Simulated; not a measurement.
# Cl2H2Si: search for lower mean-field states in Python

The task is a search for lower mean-field states, for Cl2H2Si. SMILES: Cl[SiH2]Cl.

Computed with an electronic-structure code, driven from Python. Level of theory: PBE/def2-SVP.

## 1. Starting point

Bond lengths: Cl1–Si2 2.027 Å, Si2–Cl3 2.068 Å, Si2–H4 1.486 Å, Si2–H5 1.483 Å. Angles: Cl1–Si2–Cl3 107.4°, Cl1–Si2–H4 110.4°, Cl1–Si2–H5 109.2°, Cl3–Si2–H4 110.2°, Cl3–Si2–H5 109.7°, H4–Si2–H5 109.8°.

cl2h2si.xyz, read by the script:

```xyz
5

Cl   -1.05650   -0.36010    1.58810
Si    0.13660   -0.07990   -0.02700
Cl   -0.84570    1.21510   -1.30520
H     0.39790   -1.37440   -0.70840
H     1.41770    0.52550    0.41110
```

## 2. Script

The input, cl2h2si_states.py:

```python
import dft
import numpy as np

system = dft.Crystal.molecule_from_extxyz("cl2h2si.xyz")
symbols = [site.symbol for site in system.cartesian_sites]

start = np.array([site.position_ang for site in system.cartesian_sites])
for factor in [1.0, 1.3]:
    xyz = (start - start.mean(axis=0)) * factor
    scaled = dft.Crystal.molecule()
    for symbol, place in zip(symbols, xyz):
        scaled = scaled.atom(symbol, place.tolist())
    calculation = scaled.calculation().basis(gaussian="def2-SVP").functional("PBE").accuracy("high").spin("collinear")
    for search in ("off", "standard"):
        try:
            report = calculation.scf(lower_state_search=search).run(threads=1, pin="off").report
        except dft.DftError as error:
            print(f"x{factor} search {search}: {type(error).__name__}")
            continue
        state = report["mean_field"]["state"]
        print(f"all distances x{factor}, search {search:8s} E = {report['free_energy_ev']:.5f} eV  <S^2> = {abs(state['spin_squared']):.3f}  other states met: {len(report['mean_field']['others'])}")
```

## 3. What the engine is handed

The engine receives this input (first run):

```yaml
crystal:
  periodic: [false, false, false]
  atoms:
    - { symbol: Cl, position_ang: [-1.0665, -0.34534, 1.59638] }
    - { symbol: Si, position_ang: [0.12660000000000005, -0.06514, -0.018720000000000046] }
    - { symbol: Cl, position_ang: [-0.8557, 1.22986, -1.29692] }
    - { symbol: H, position_ang: [0.3879, -1.3596400000000002, -0.7001200000000001] }
    - { symbol: H, position_ang: [1.4077, 0.54026, 0.41938] }
accuracy: high
basis:
  gaussian:
    orbitals: def2-SVP
hamiltonian:
  xc: pbe
magnetization:
  spin_polarized: true
scf:
  lower_state_search: "off"
```

## 4. Launch

The run is started by

```
python cl2h2si_states.py
```

Log:

```text
all distances x1.0, search off      E = -32933.04414 eV  <S^2> = 0.000  other states met: 0
all distances x1.0, search standard E = -32933.04414 eV  <S^2> = 0.000  other states met: 0
all distances x1.3, search off      E = -32928.33000 eV  <S^2> = 0.000  other states met: 0
all distances x1.3, search standard E = -32928.33000 eV  <S^2> = 0.000  other states met: 4
```

Run time: 20 s. Hardware: 1 thread of Arm Neoverse V1, shared host; peak memory 0.27 GiB.

## 5. Inputs of later runs

The engine's inputs for the other runs:

Run 2, against run 1:

```diff
@@ -18 +18 @@
-  lower_state_search: "off"
+  lower_state_search: standard
```

Run 3, against run 1:

```diff
@@ -4,5 +4,5 @@
-    - { symbol: Cl, position_ang: [-1.0665, -0.34534, 1.59638] }
-    - { symbol: Si, position_ang: [0.12660000000000005, -0.06514, -0.018720000000000046] }
-    - { symbol: Cl, position_ang: [-0.8557, 1.22986, -1.29692] }
-    - { symbol: H, position_ang: [0.3879, -1.3596400000000002, -0.7001200000000001] }
-    - { symbol: H, position_ang: [1.4077, 0.54026, 0.41938] }
+    - { symbol: Cl, position_ang: [-1.38645, -0.448942, 2.075294] }
+    - { symbol: Si, position_ang: [0.16458000000000006, -0.08468200000000001, -0.02433600000000006] }
+    - { symbol: Cl, position_ang: [-1.1124100000000001, 1.598818, -1.685996] }
+    - { symbol: H, position_ang: [0.50427, -1.7675320000000003, -0.9101560000000001] }
+    - { symbol: H, position_ang: [1.83001, 0.702338, 0.545194] }
```

Run 4, against run 1:

```diff
@@ -4,5 +4,5 @@
-    - { symbol: Cl, position_ang: [-1.0665, -0.34534, 1.59638] }
-    - { symbol: Si, position_ang: [0.12660000000000005, -0.06514, -0.018720000000000046] }
-    - { symbol: Cl, position_ang: [-0.8557, 1.22986, -1.29692] }
-    - { symbol: H, position_ang: [0.3879, -1.3596400000000002, -0.7001200000000001] }
-    - { symbol: H, position_ang: [1.4077, 0.54026, 0.41938] }
+    - { symbol: Cl, position_ang: [-1.38645, -0.448942, 2.075294] }
+    - { symbol: Si, position_ang: [0.16458000000000006, -0.08468200000000001, -0.02433600000000006] }
+    - { symbol: Cl, position_ang: [-1.1124100000000001, 1.598818, -1.685996] }
+    - { symbol: H, position_ang: [0.50427, -1.7675320000000003, -0.9101560000000001] }
+    - { symbol: H, position_ang: [1.83001, 0.702338, 0.545194] }
@@ -18 +18 @@
-  lower_state_search: "off"
+  lower_state_search: standard
```

Lines on the test bed's own set-up are left out of the output.

## 6. What each run gave

The 4 runs, in the order started:

| run | search | energy from run 1 (eV) | SCF cycles | CPU time (s) |
| --- | --- | --- | --- | --- |
| 1 | off | 0.0000 | 18 | 3.6 |
| 2 | standard | 0.0000 | 18 | 5.6 |
| 3 | off | 4.7141 | 22 | 3.2 |
| 4 | standard | 4.7141 | 42 | 6.8 |

## 7. Results

```
                       quantity  value
lower state found by the search   none
                  runs compared      4
```

**Reading.** The search finds no state below that of the single start. All 4 runs converged (18 to 42 cycles). Notes:
- The count of other states can hold repeated and symmetry-equivalent ends of the search; scaling all distances is a test, and for more than two atoms no physical path.
- The structure is a rough, unrelaxed start.
